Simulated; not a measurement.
Two spin states of CH, each at its own minimum; 2S+1 = 2, 4 were tried, and the measured ground state has 2.

| level | energy of the multiplicity-4 state above the multiplicity-2 state (kcal/mol) |
|---|---|
| PBE/def2-TZVPP | 14.32 |
| PBE0/def2-TZVPP | 12.58 |
| wB97X-V/def2-TZVPP | 21.61 |
| CCSD/def2-TZVPP | 14.73 |
| CCSD(T)/def2-TZVPP | 15.46 |

The rows run from 12.58 (PBE0/def2-TZVPP) to 21.61 kcal/mol (wB97X-V/def2-TZVPP). The 3 functionals in def2-TZVPP without D3 or D4 span 9.03, from PBE0 to wB97X-V.

Each state is the lowest solution found for its spin in def2 and cc sets.

Correlated levels freeze the cores.

Doubts at one or more of the structures used: a spin-contaminated determinant (PBE0/def2-TZVPP, CCSD/def2-TZVPP, CCSD(T)/def2-TZVPP); T1 above 0.05 (CCSD/def2-TZVPP, CCSD(T)/def2-TZVPP).

Run with an electronic-structure code (Gaussian basis) for Hartree–Fock, density functionals and correlated methods.

The program is a first-principles code.
